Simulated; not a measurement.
Job for the program: R-PBE/def2-TZVPPD on CH4 (SMILES C) with ghost functions, monomers drawn apart or pushed together. Files ending in .json are basis or fitting sets from the Basis Set Exchange.

Input:
```yaml
crystal:
  periodic: [false, false, false]
  atoms:
    - {symbol: C, position_ang: [-0.05485938, 0.14571059, 4.28527943]}
    - {symbol: H, position_ang: [-0.27111198, 1.10912571, 3.82602517]}
    - {symbol: H, position_ang: [-0.80611433, -0.57921213, 3.97534154]}
    - {symbol: H, position_ang: [0.92925594, -0.19425678, 3.96612852]}
    - {symbol: H, position_ang: [-0.07140556, 0.24664027, 5.36964007]}
basis:
  gaussian:
    orbitals: def2-TZVPPD.json
    ghost_atoms:
      - {symbol: C, position_ang: [0.04221449, -0.11211833, 0.06518686]}
      - {symbol: H, position_ang: [-0.06439398, -1.09325900, 0.52546081]}
      - {symbol: H, position_ang: [0.07891513, -0.21940730, -1.01807791]}
      - {symbol: H, position_ang: [-0.80741849, 0.51078816, 0.34105329]}
      - {symbol: H, position_ang: [0.96164519, 0.35402960, 0.41628357]}
hamiltonian:
  xc: {name: PBE}
scf: {lower_state_search: off}
```

Output:

```
WARN dft: RAYON_NUM_THREADS=1 ignored (pool sized by the plan → 1); use --threads N
Functional definition: PBE
these checks for a lower state are left out or cut short: stability, starts, cluster_reference, orbital_swaps, neighbouring_geometries, increment
integrals: 0.06 GiB planned
774 factors; their error is unknown
mean field: 0.67 GiB planned
mean field evaluation 1: about -1093.6185 eV, gradient 5.8e1 eV
mean field evaluation 2: about -1085.3790 eV, gradient 7.3e1 eV
mean field evaluation 4: about -1101.1068 eV, gradient 2.4e-1 eV
mean field evaluation 8: about -1101.0900 eV, gradient 4.4e-1 eV
mean field evaluation 16: about -1101.0902 eV, gradient 2.9e-6 eV
mean field -1101.09021362 eV, -40.4643190046 hartree, gradient 2.9e-6 eV, S^2 0.000000; 0 other end points of the search recorded, 0 dependent functions left out
reference -1101.09024663 eV, -40.4643202178 hartree; 5, 5 occupied and 205, 205 virtual orbitals, 774 factors
Total energy: -1101.09024663 eV, -40.4643202178 hartree
Checks for a lower state left out: stability, starts, cluster_reference, orbital_swaps, neighbouring_geometries, increment
```

The run converged.

Cost: about 0.8 core-seconds (a rough figure).
